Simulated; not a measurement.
Nudged elastic band run: H$_{4}$OSi

Input:

```yaml
crystal:
  periodic: [false, false, false]
  atoms:
    - { symbol: Si, position_ang: [0.300903, -0.020677, 0.079456] }
    - { symbol: O, position_ang: [0.594017, -0.114317, 1.719934] }
    - { symbol: H, position_ang: [-0.169664, -0.173032, 2.305278] }
    - { symbol: H, position_ang: [1.63123, 0.055108, -0.57542] }
    - { symbol: H, position_ang: [-0.499877, 1.189413, -0.281092] }
    - { symbol: H, position_ang: [-0.436108, -1.217894, -0.429556] }
basis:
  gaussian: { orbitals: def2-SVP }
hamiltonian:
  xc: b3lyp
  dispersion: d4
neb:
  order_check: false
  images: 5
  f_tol: 0.03
  max_iterations: 60
  spring: { min: 2.0, max: 10.0 }
  final_atoms:
    - { symbol: Si, position_ang: [0.02815349, 0.19277653, -0.75040543] }
    - { symbol: O, position_ang: [0.95009301, 0.14133969, 1.13704675] }
    - { symbol: H, position_ang: [0.40966176, -0.30435751, 1.80747293] }
    - { symbol: H, position_ang: [1.79689855, -0.32855873, 1.09917347] }
    - { symbol: H, position_ang: [-1.03353223, 1.10409544, -0.1284372] }
    - { symbol: H, position_ang: [-0.73077359, -1.08669443, -0.34625052] }
  initial_path:
    images:
      - { positions_ang: [[0.300903, -0.020677, 0.079456], [0.594017, -0.114317, 1.719934], [-0.169664, -0.173032, 2.305278], [1.63123, 0.055108, -0.57542], [-0.499877, 1.189413, -0.281092], [-0.436108, -1.217894, -0.429556]] }
      - { positions_ang: [[0.2014276, -0.0136819, 0.05256759], [0.74015636, -0.07646452, 1.67046226], [-0.07273141, -0.20942388, 2.17141124], [1.63074607, 0.03669318, -0.27473417], [-0.56074269, 1.19030799, -0.35083672], [-0.51835493, -1.20882987, -0.45027022]] }
      - { positions_ang: [[0.10195221, -0.0066868, 0.02567919], [0.88629571, -0.03861204, 1.62099053], [0.02420118, -0.24581575, 2.03754449], [1.63026214, 0.01827837, 0.02595167], [-0.62160838, 1.19120297, -0.42058144], [-0.60060186, -1.19976574, -0.47098444]] }
      - { positions_ang: [[0.00247681, 0.0003083, -0.00120922], [1.03243507, -0.00075957, 1.57151879], [0.12113377, -0.28220763, 1.90367773], [1.62977821, -0.00013645, 0.3266375], [-0.68247407, 1.19209796, -0.49032616], [-0.68284879, -1.19070162, -0.49169865]] }
      - { positions_ang: [[0.01103571, 0.06446438, -0.25094129], [1.00498772, 0.04660685, 1.42669478], [0.21730977, -0.28959092, 1.87160946], [1.68548499, -0.10961054, 0.58414949], [-0.79949346, 1.16276379, -0.3696965], [-0.69882372, -1.15603255, -0.44321594]] }
      - { positions_ang: [[0.0195946, 0.12862046, -0.50067336], [0.97754036, 0.09397327, 1.28187077], [0.31348576, -0.29697422, 1.83954119], [1.74119177, -0.21908464, 0.84166148], [-0.91651284, 1.13342961, -0.24906685], [-0.71479866, -1.12136349, -0.39473323]] }
      - { positions_ang: [[0.02815349, 0.19277653, -0.75040543], [0.95009301, 0.14133969, 1.13704675], [0.40966176, -0.30435751, 1.80747293], [1.79689855, -0.32855873, 1.09917347], [-1.03353223, 1.10409544, -0.1284372], [-0.73077359, -1.08669443, -0.34625052]] }
```

Run as:

```bash
$ dft run input.yaml --threads 1 --pin off --max-ram 2048MiB --backend cpu --events-out ev --progress --plain --runs-dir out
```

Output, in part (warnings, iteration lines, the closing report on the highest movable image, with atoms numbered from 0):

```
NEB end point (image 0): max|allowed force component| = 1.223e-2 eV/Å (the criterion of neb.relax_end_points is 1.000e-2)
NEB end point (image 6): max|allowed force component| = 1.018e-2 eV/Å (the criterion of neb.relax_end_points is 1.000e-2)
NEB iter   1: max|band force component| = 5.476e0 eV/Å  barrier→ = 4.8335 eV  barrier← = 2.5363 eV  Δτ_max = 0.2000 Å  (153 SCF iters)
NEB iter   2: max|band force component| = 3.094e0 eV/Å  barrier→ = 3.7659 eV  barrier← = 1.4687 eV  Δτ_max = 0.1974 Å  (128 SCF iters)
NEB iter   3: max|band force component| = 1.543e0 eV/Å  barrier→ = 3.3939 eV  barrier← = 1.0968 eV  Δτ_max = 0.1963 Å  (132 SCF iters)
NEB iter   4: max|band force component| = 1.186e0 eV/Å  barrier→ = 3.3411 eV  barrier← = 1.0439 eV  Δτ_max = 0.0626 Å  (129 SCF iters)
NEB iter   5: max|band force component| = 1.094e0 eV/Å  barrier→ = 3.3181 eV  barrier← = 1.0210 eV  Δτ_max = 0.0603 Å  (114 SCF iters)
NEB iter   6: max|band force component| = 4.130e-1 eV/Å  barrier→ = 3.3023 eV  barrier← = 1.0051 eV  CI = image 3  Δτ_max = 0.0681 Å  (114 SCF iters)
NEB iter   7: max|band force component| = 3.246e-1 eV/Å  barrier→ = 3.2935 eV  barrier← = 0.9963 eV  CI = image 3  Δτ_max = 0.0440 Å  (112 SCF iters)
NEB iter   8: max|band force component| = 2.206e-1 eV/Å  barrier→ = 3.2865 eV  barrier← = 0.9894 eV  CI = image 3  Δτ_max = 0.0324 Å  (109 SCF iters)
NEB iter   9: max|band force component| = 1.525e-1 eV/Å  barrier→ = 3.2837 eV  barrier← = 0.9865 eV  CI = image 3  Δτ_max = 0.0214 Å  (109 SCF iters)
NEB iter  10: max|band force component| = 1.272e-1 eV/Å  barrier→ = 3.2823 eV  barrier← = 0.9851 eV  CI = image 3  Δτ_max = 0.0126 Å  (112 SCF iters)
NEB iter  11: max|band force component| = 4.971e-2 eV/Å  barrier→ = 3.2818 eV  barrier← = 0.9846 eV  CI = image 3  Δτ_max = 0.0045 Å  (110 SCF iters)
NEB iter  12: max|band force component| = 2.660e-2 eV/Å  barrier→ = 3.2817 eV  barrier← = 0.9845 eV  CI = image 3  Δτ_max = 0.0000 Å  (217 SCF iters)
Total energy: -9983.83639036 eV, -366.8992200584 hartree
Atom 0 at     0.177127     0.020820    -0.348766 Å, force    -0.017662     0.005715    -0.000094 eV/Å
Atom 1 at     0.661706     0.208962     1.516224 Å, force     0.007062     0.002504    -0.003894 eV/Å
Atom 2 at     0.557436    -0.631554     1.994794 Å, force    -0.001891    -0.003776     0.002085 eV/Å
Atom 3 at     1.513799    -0.019408     0.572522 Å, force     0.001824    -0.000248     0.005388 eV/Å
Atom 4 at    -0.662423     1.241100    -0.591527 Å, force     0.005744     0.001892    -0.002824 eV/Å
Atom 5 at    -0.827143    -1.101318    -0.324647 Å, force     0.004923    -0.006087    -0.000660 eV/Å
Dipole moment:     0.005095    -0.280083     0.176862 e Å
```

The run converged. Neighbouring images differ by up to 1.8 eV, so the band resolves the path poorly. Another band between the same ends (5 images) ends at a top of the same energy, where a vibrational analysis finds 1 clearly imaginary mode. The orbitals stay closed-shell, which can raise the energy where a bond breaks towards radicals; this wasn't checked here.

Final band (atoms are numbered from 1 in the order of the input):

```csv
image,path coordinate (Å),energy (kJ/mol),Si1–H4 (Å),O2–H4 (Å)
0,0.00,0.0,1.48,2.52
1,1.31,91.8,1.48,2.05
2,1.76,267.2,1.52,1.57
3,2.02,316.6,1.62,1.29
4,2.28,279.4,1.82,1.06
5,2.65,235.9,2.23,0.97
6,3.44,221.6,2.61,0.97
```

The run took 83 s on 1 thread of AMD EPYC 7R43 64-Core Processor (Zen 3), with other jobs on the host, peak memory 0.11 GiB.
